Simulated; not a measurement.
Lattice constants (Å) in related cells

A. Si (diamond, Fd-3m)
B. Ge (diamond, Fd-3m)

Plane-wave PAW calculations with the program, its default PAW set. Each column's cells are at rest at that level. Cells are local rest points, mostly with their start's symmetry. Distinct lengths of the conventional cell; for sheets those of the run's cell.

```tsv
system	PBE
A	5.470
B	5.760
```

With PBE the first length of B exceeds that of A by 0.29 Å.
